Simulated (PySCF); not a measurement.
Species: C3H4S2.
Geometry (PBE0-D3(BJ)/def2-SVP, Å), atoms numbered from 1 in this order:
```xyz
9
C3H4S2 angstrom
C     -1.4069   -0.1151    0.0115
S     -0.4342    1.0470   -0.9601
C      1.2021    0.6285   -0.4617
C      1.5599   -0.3268    0.3685
S      1.9774   -1.4643    1.3572
H     -1.1684   -1.1557   -0.2524
H     -2.4575    0.0867   -0.2369
H     -1.2538    0.0418    1.0892
H      1.9820    1.2557   -0.9078
```

The closed-shell ground state was solved at several levels (PySCF, density fitting, gas phase, non-relativistic).

| level | basis functions | total energy (Eh) | HOMO (eV) | LUMO (eV) | gap (eV) | dipole (D) |
| --- | --- | --- | --- | --- | --- | --- |
| PBE0/pcSseg-1 | 119 | -912.5804 | -5.81 | -2.52 | 3.29 | 0.92 |
| KT3/pcSseg-2 | 250 | -920.7263 | -4.81 | -3.36 | 1.45 | 0.92 |

Question: What might PBE0/def2-SVPD (146 basis functions) give for the same quantities?

Answer: Total energy -912.3116 Eh, HOMO -5.82 eV, LUMO -2.57 eV, gap 3.25 eV, dipole 0.85 D.

Question: Over all these levels, which gives the widest orbital gap and which the narrowest?

Answer: PBE0/pcSseg-1 (global hybrid, 25 % exact exchange) has the widest, 3.29 eV, and KT3/pcSseg-2 (GGA) the narrowest, 1.45 eV. Functional and basis both differ between the two, so the spread mixes both effects.

Question: How far do the dipole and the HOMO energy spread over the levels?

Answer: The dipole runs from 0.85 to 0.92 D (mean 0.89 D) and the HOMO from -5.82 to -4.81 eV.

One conformer stands for the species.

Wall-clock times with 9 atoms in the input: PBE0/pcSseg-1 NMR shielding, 7.7 s; KT3/pcSseg-2 NMR shielding, 34 s; TDDFT PBE0/def2-SVPD, 34 s. They ran on one thread (processor not recorded). The times give a sense of scale, and aren't a controlled comparison.
